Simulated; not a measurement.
## C₄H₅F, SMILES C=C1CC1F: harmonic frequencies at the relaxed geometry

Run with an electronic-structure code through its Python package.

`freq.py`:
```python
# -*- coding: utf-8 -*-
'''Vibrations and zero-point energy of C4H5F.'''

import itertools
import warnings

import dft as az
from ase import Atoms
from ase.data import atomic_numbers, covalent_radii
import numpy as np

warnings.simplefilter('ignore', az.DeckWarning)

atoms = Atoms(['C', 'C', 'C', 'C', 'F', 'H', 'H', 'H', 'H', 'H'], positions=[
    [-1.0385, 0.3825, 1.1519],
    [-0.2015, 0.0739, 0.2372],
    [0.585, -0.9587, -0.2743],
    [0.6458, 0.4816, -0.8726],
    [-0.0514, 0.5992, -2.1108],
    [-1.4979, 1.4469, 1.1549],
    [-1.4115, -0.2776, 1.887],
    [0.1667, -1.7354, -0.8148],
    [1.4862, -1.2175, 0.3679],
    [1.4002, 1.1538, -0.7236],
])
c4h5f = az.Crystal.molecule_from_ase(atoms)

model = c4h5f.calculation()
model = model.basis(gaussian='6-31G*')
model = model.functional('cam_b3lyp')
symbols = [site.symbol for site in c4h5f.cartesian_sites]
start = np.array([site.position_ang for site in c4h5f.cartesian_sites], dtype=float)
r = model.relax(force_tolerance=0.003).run().report
end = np.array(r['positions_ang'])

# pairs closer than 1.2 times the sum of covalent radii, before or after
radius = [covalent_radii[atomic_numbers[s]] for s in symbols]
span = lambda where, i, j: np.linalg.norm(where[i] - where[j])
bonded = [(i, j) for i, j in itertools.combinations(range(len(symbols)), 2) if min(span(start, i, j), span(end, i, j)) < 1.2 * (radius[i] + radius[j])]
print('pair        before    after (A)')
for i, j in bonded:
    print(f'{symbols[i]}{i}-{symbols[j]}{j}'.ljust(10), f'{span(start, i, j):8.4f} {span(end, i, j):8.4f}')
for first, second in list(itertools.combinations(bonded, 2)):
    shared = set(first) & set(second)
    if shared and symbols[(j := shared.pop())] != 'H':
        i, k = sorted((set(first) | set(second)) - {j})
        u, v = end[i] - end[j], end[k] - end[j]
        angle = np.degrees(np.arccos(np.clip(u @ v / np.linalg.norm(u) / np.linalg.norm(v), -1, 1)))
        print(f'final angle {symbols[i]}{i}-{symbols[j]}{j}-{symbols[k]}{k}: {angle:.2f} deg')

# same settings at the minimum
minimum = az.Crystal.molecule()
for symbol, place in zip(symbols, end):
    minimum = minimum.atom(symbol, place.tolist())
vibrating = (
    minimum.calculation()
    .basis(gaussian='6-31G*')
    .functional('cam_b3lyp')
    .phonons(temperatures=(200, 600, 100))
)
vib = vibrating.run().report['vibrations']
sums = vib['harmonic_sums']
modes = [m['omega_inv_cm'] for m in sums['modes_at_gamma'] if m['rigid_motion'] == 'no']
for number, w in enumerate(modes, start=1):
    print(f'mode {number:2d} {w:9.1f} 1/cm {w / 8065.544 * 1000:8.2f} meV')
print('imaginary modes:', sum(w < 0 for w in modes), ' zero-point energy:', round(sums['zero_point_energy_ev'], 4), 'eV')
print('T (K)   F_vib (eV)   S_vib (meV/K)   C_vib (meV/K)')
for row in zip(sums['temperatures_k'], sums['vibrational_free_energy_ev'], vib['entropy_ev_per_k'], vib['heat_capacity_ev_per_k']):
    print(f'{row[0]:6.1f} {row[1]:11.4f} {1000 * row[2]:13.4f} {1000 * row[3]:15.4f}')

# all hydrogen replaced by deuterium
heavier = vibrating.phonons(masses={'H': 2.014102}).run().report['vibrations']['harmonic_sums']
print('deuterated (1/cm):', ' '.join(f'{m["omega_inv_cm"]:.0f}' for m in heavier['modes_at_gamma'] if m['rigid_motion'] == 'no'))
print('zero-point energy falls by', round(sums['zero_point_energy_ev'] - heavier['zero_point_energy_ev'], 4), 'eV')
```

```console
$ python freq.py
pair        before    after (A)
C0-C1        1.2777   1.3167
C0-H5        1.1593   1.0863
C0-H6        1.0560   1.0865
C1-C2        1.3952   1.4754
C1-C3        1.4546   1.4583
C2-C3        1.5608   1.5156
C2-H7        1.0346   1.0882
C2-H8        1.1365   1.0881
C3-F4        1.4259   1.3689
C3-H9        1.0214   1.0876
final angle C1-C0-H5: 121.28 deg
final angle C1-C0-H6: 121.56 deg
final angle C0-C1-C2: 148.95 deg
final angle C0-C1-C3: 148.72 deg
final angle H5-C0-H6: 117.16 deg
final angle C2-C1-C3: 62.21 deg
final angle C1-C2-C3: 58.34 deg
final angle C1-C2-H7: 117.06 deg
final angle C1-C2-H8: 120.61 deg
final angle C1-C3-C2: 59.45 deg
final angle C1-C3-F4: 119.22 deg
final angle C1-C3-H9: 120.69 deg
final angle C3-C2-H7: 116.33 deg
final angle C3-C2-H8: 118.49 deg
final angle C2-C3-F4: 118.05 deg
final angle C2-C3-H9: 119.16 deg
final angle H7-C2-H8: 114.59 deg
final angle F4-C3-H9: 111.39 deg
mode  1     186.7 1/cm    23.15 meV
mode  2     324.0 1/cm    40.17 meV
mode  3     372.8 1/cm    46.22 meV
mode  4     496.5 1/cm    61.56 meV
mode  5     682.6 1/cm    84.63 meV
mode  6     777.5 1/cm    96.40 meV
mode  7     880.1 1/cm   109.11 meV
mode  8     942.1 1/cm   116.81 meV
mode  9     962.8 1/cm   119.37 meV
mode 10    1027.6 1/cm   127.41 meV
mode 11    1070.5 1/cm   132.72 meV
mode 12    1116.7 1/cm   138.45 meV
mode 13    1145.6 1/cm   142.04 meV
mode 14    1170.0 1/cm   145.06 meV
mode 15    1218.8 1/cm   151.11 meV
mode 16    1403.3 1/cm   173.99 meV
mode 17    1467.4 1/cm   181.94 meV
mode 18    1511.9 1/cm   187.45 meV
mode 19    1893.6 1/cm   234.78 meV
mode 20    3150.9 1/cm   390.66 meV
mode 21    3182.1 1/cm   394.52 meV
mode 22    3190.9 1/cm   395.62 meV
mode 23    3231.8 1/cm   400.70 meV
mode 24    3263.2 1/cm   404.59 meV
imaginary modes: 0  zero-point energy: 2.1492 eV
T (K)   F_vib (eV)   S_vib (meV/K)   C_vib (meV/K)
 200.0      2.1403        0.1419          0.2639
 300.0      2.1189        0.2896          0.4845
 400.0      2.0816        0.4601          0.7079
 500.0      2.0266        0.6394          0.8999
 600.0      1.9537        0.8178          1.0564
deuterated (1/cm): 172 277 324 405 538 648 724 760 771 858 874 923 956 1007 1050 1107 1165 1321 1850 2289 2333 2357 2408 2432
zero-point energy falls by 0.4415 eV
```

The frequencies are harmonic and unscaled, in a modest basis. Timing: 6.6 min on 1 thread of Arm Neoverse V1, on a shared host, peak memory 0.27 GiB.
